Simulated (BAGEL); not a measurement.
**CASPT2(7,7)/aug-cc-pVTZ (density fitting with cc-pvqz-jkfit) run of [BH3]− (SMILES [BH3-])**

What is the energy change on altering one bond length of [BH3]− at CASPT2(7,7)/aug-cc-pVTZ (density fitting with cc-pvqz-jkfit)? 

Program for the calculation: BAGEL 1.2.2.

3 further runs of the same task are left out: 1 that didn't finish, 2 set aside as unsound or not needed. Runs told in other sessions of the task aren't counted.

## Step 1: The system as given

[BH3]− has 4 atoms, charge -1, and is taken as a doublet. As SMILES, `[BH3-]`. Geometry: relaxed at GFN2-xTB.

Bond lengths: B1–H2 1.254 Å, B1–H3 1.254 Å, B1–H4 1.254 Å. Angles: H2–B1–H3 111.5°, H2–B1–H4 111.5°, H3–B1–H4 111.5°.

## Step 2: A single-point energy at CASPT2(7,7)/aug-cc-pVTZ (density fitting with cc-pvqz-jkfit)

File job.json:

```json
{ "bagel" : [

{
  "title" : "molecule",
  "basis" : "aug-cc-pvtz.json",
  "df_basis" : "cc-pvqz-jkfit",
  "angstrom" : "true",
  "geometry" : [
    { "atom" : "B", "xyz" : [       0.150430,      -0.037330,      -0.233800 ] },
    { "atom" : "H", "xyz" : [       0.917080,       0.452560,       0.628490 ] },
    { "atom" : "H", "xyz" : [      -0.279230,      -1.161080,       0.118390 ] },
    { "atom" : "H", "xyz" : [      -0.788270,       0.745860,      -0.513080 ] }
  ]
},

{
  "title" : "hf"
},

{
  "title" : "casscf",
  "nstate" : 1,
  "nact" : 7,
  "nclosed" : 1,
  "charge" : -1,
  "nspin" : 1,
  "maxiter" : 200,
  "natocc" : "true"
},

{
  "title" : "print",
  "file" : "orbitals.molden",
  "orbitals" : "true"
},

{
  "title" : "smith",
  "method" : "caspt2",
  "ms" : "true",
  "xms" : "true",
  "sssr" : "true",
  "shift" : 0.0,
  "ncore" : 1
}

]}
```

The basis set aug-cc-pVTZ is read from a file made from the Basis Set Exchange's data (not shown).

On the command line:

```console
$ BAGEL_NUM_THREADS=1 BAGEL job.json > job.out
```

What it wrote:

```text
* using 1 threads per process

  ===============================================================
  ===============================================================

  *** Geometry ***

  { "atom" : "B", "xyz" : [      0.284272,     -0.070543,     -0.441818 ] },
  { "atom" : "H", "xyz" : [      1.733030,      0.855214,      1.187674 ] },
  { "atom" : "H", "xyz" : [     -0.527668,     -2.194123,      0.223725 ] },
  { "atom" : "H", "xyz" : [     -1.489614,      1.409471,     -0.969581 ] },

  Number of auxiliary basis functions:      259

  Since a DF basis is specified, we compute 2- and 3-index integrals:
    o Being stored without compression. Storage requirement is 0.027 GB

  Number of basis functions:      115
  Number of electrons      :        8

    * METHOD: MOLECULE                             0.08

  *** RHF ***

  === Nuclear Repulsion ===
     7.0973512039

[... 8 lines left out ...]
    * SCF iteration converged.
[... 1 line left out ...]
    * Permanent dipole moment:
[... 22 lines left out ...]
    * Second-order optimization converged. *
[... 9 lines left out ...]
     12  0 *     -26.40847202     6.24e-11      0.00

     * ci vector, state   0, <S^2> = 0.7500
       222a...     0.9838175519
       2.2a..2     0.0607761773
       22.a.2.     0.0607169924

    * METHOD: CASSCF                               7.32

    * METHOD: PRINT                                0.02

  === SMITH program ===

    * freezing 1 orbital

    * Approximate memory requirement for SMITH calulation per MPI process:
      o Storage requirement for T-amplitude, lambda, and residual is 0.01 GB
      o Storage requirement for MO integrals is 0.01 GB
    * Calculating and saving rdm4f

    * Zeroth order energy : state  0       -1.5263023341

    * CASPT2 iteration is performed using redundant basis

      ---- iteration ----

        0    -0.09970526     0.00479349      0.13
        1    -0.10109913     0.00074956      0.14
        2    -0.10118851     0.00019040      0.14
[... 6 lines of this table left out ...]
        9    -0.10113345     0.00000090      0.15

      -------------------

    * CASPT2 energy : state  0      -26.5096054739
        reference weight              0.9528352504

    * METHOD: SMITH                                1.87

  ===============================================================
```

It took 9.9 s on 1 thread of Arm Neoverse V2, shared host; peak memory 0.19 GiB.

## Step 3: The distorted shape

File calc.json:

```json
{ "bagel" : [

{
  "title" : "molecule",
  "basis" : "aug-cc-pvtz.json",
  "df_basis" : "cc-pvqz-jkfit",
  "angstrom" : true,
  "geometry" : [
    { "atom" : "B", "xyz" : [    1.276853,   -0.977144,    0.101331 ] },
    { "atom" : "H", "xyz" : [    2.043503,   -0.487254,    0.963621 ] },
    { "atom" : "H", "xyz" : [    0.847193,   -2.100894,    0.453521 ] },
    { "atom" : "H", "xyz" : [   -0.788270,    0.745860,   -0.513080 ] }
  ]
},
{
  "title" : "hf"
},
{
  "title" : "casscf",
  "nstate" : 1,
  "nact" : 7,
  "nclosed" : 1,
  "charge" : -1,
  "nspin" : 1,
  "maxiter" : 200,
  "natocc" : true
},
{
  "title" : "print",
  "file" : "orbitals.molden",
  "orbitals" : true
},
{
  "title" : "smith",
  "method" : "caspt2",
  "ms" : true,
  "xms" : true,
  "sssr" : true,
  "shift" : 0.0,
  "ncore" : 1
}

]}
```

The basis set aug-cc-pVTZ is read from a file made from the Basis Set Exchange's data (not shown).

On the command line:

```console
$ BAGEL_NUM_THREADS=1 BAGEL calc.json > calc.out
```

What it wrote:

```text
* using 1 threads per process

  ===============================================================
  ===============================================================

  *** Geometry ***

  { "atom" : "B", "xyz" : [      2.412902,     -1.846535,      0.191488 ] },
  { "atom" : "H", "xyz" : [      3.861661,     -0.920777,      1.820980 ] },
  { "atom" : "H", "xyz" : [      1.600963,     -3.970114,      0.857030 ] },
  { "atom" : "H", "xyz" : [     -1.489614,      1.409471,     -0.969581 ] },

  Number of auxiliary basis functions:      259

  Since a DF basis is specified, we compute 2- and 3-index integrals:
    o Being stored without compression. Storage requirement is 0.027 GB

  Number of basis functions:      115
  Number of electrons      :        8

    * METHOD: MOLECULE                             0.08

  *** RHF ***

  === Nuclear Repulsion ===
     5.7450464853

[... 8 lines left out ...]
    * SCF iteration converged.
[... 1 line left out ...]
    * Permanent dipole moment:
[... 22 lines left out ...]
    * Second-order optimization converged. *
[... 11 lines left out ...]
     * ci vector, state   0, <S^2> = 0.7500
[... 7 lines left out ...]
    * METHOD: CASSCF                               8.42

    * METHOD: PRINT                                0.02

  === SMITH program ===

    * freezing 1 orbital

    * Approximate memory requirement for SMITH calulation per MPI process:
      o Storage requirement for T-amplitude, lambda, and residual is 0.01 GB
      o Storage requirement for MO integrals is 0.01 GB
    * Calculating and saving rdm4f

    * Zeroth order energy : state  0       -1.4379840940

    * CASPT2 iteration is performed using redundant basis

      ---- iteration ----

        0    -0.08541536     0.00386318      0.14
        1    -0.08643212     0.00059940      0.13
        2    -0.08648978     0.00013093      0.14
[... 11 lines of this table left out ...]
       14    -0.08649721     0.00000038      0.16

      -------------------

    * CASPT2 energy : state  0      -26.4008043319
        reference weight              0.9542864424

    * METHOD: SMITH                                2.71

  ===============================================================
```

It took 12 s on 1 thread of Arm Neoverse V2, shared host; peak memory 0.2 GiB.

## Step 4: Summary of results

Level: CASPT2(7,7)/aug-cc-pVTZ (density fitting with cc-pvqz-jkfit), 1 core orbital frozen.

| quantity | value |
| --- | --- |
| first shape: total energy | -26.50961 Eh |
| distorted shape: total energy | -26.40080 Eh |
| energy change with the B1–H4 bond stretched from 1.254 to 2.759 Å | 2.961 eV |

What this shows: With the B1–H4 bond stretched from 1.254 to 2.759 Å the energy rises by 2.96 eV (68 kcal/mol). The first shape isn't relaxed at this level, so the change isn't measured from a minimum.
